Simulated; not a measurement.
Reaction (substitution at a C–Cl bond): `C=C(O)Cl` + `FCS` → `C=C(O)SCF` + HCl

Gas-phase electronic energies from the program, PBE0-D4/def2-TZVP geometries. CCSD(T)/CBS adds triple-zeta CCSD(T) − MP2 to the extrapolated MP2 energy (def2 sets, frozen cores). This one scheme is used for every species. DFT in def2-TZVPP. B3LYP here is the variant with VWN-RPA as its local correlation; programs differ in this. Each species was taken in one conformer, which may not be the lowest.

Problem. Is it downhill or uphill in electronic energy at CCSD(T)/CBS, and by how much? (Estimate.)

Solution. The calculation gave: Downhill: ΔE = -8.4 kcal/mol.

Problem. What do these levels give: ωB97M-V, B2PLYP, r2SCAN, B3LYP, HF/def2-TZVPP, MP2/def2-TZVPP, CCSD/def2-TZVPP, CCSD(T)/def2-TZVPP, SCS-MP2/def2-QZVPP, HF/CBS(def2), MP2/CBS(def2), CCSD/CBS(def2)? (Estimate.)

Solution. The calculation gave: ωB97M-V -7.7, B2PLYP -7.1, r2SCAN -7.6, B3LYP -6.1, HF/def2-TZVPP -4.7, MP2/def2-TZVPP -8.7, CCSD/def2-TZVPP -7.6, CCSD(T)/def2-TZVPP -8.3, SCS-MP2/def2-QZVPP -7.8, HF/CBS(def2) -4.7, MP2/CBS(def2) -8.8, CCSD/CBS(def2) -7.7 kcal/mol.

Largest T1 diagnostic among the species: 0.013.

In def2-TZVPP, CCSD(T) changes the Hartree–Fock value by −3.5 kcal/mol (the triples alone add −0.7 kcal/mol) and MP2 changes it by −3.9 kcal/mol. The D4 term adds −1.8 kcal/mol with B3LYP and −1.0 kcal/mol with PBE0; it sums over pairs of atoms, weighted by their polarisabilities, and B3LYP, whose exchange is more repulsive, gets the larger term.

Wall-clock times of runs on species here (2 to 11 atoms): CCSD(T)/def2-QZVPP single point, 0.95 s on 2 threads; B97M-V/def2-TZVPP single point (3 runs), 0.7 to 4.9 s each on 2 threads; PBE0-D4/def2-TZVP relaxation (4 runs), 0.65 to 26 s each on 2 to 4 threads; PBE0-D4/def2-TZVP vibrational analysis (3 runs), 1.5 to 44 s each on 2 threads. They ran on various Arm Neoverse and Intel Xeon processors (where recorded). Some hosts were shared, so the times are rough. The program was a development build.
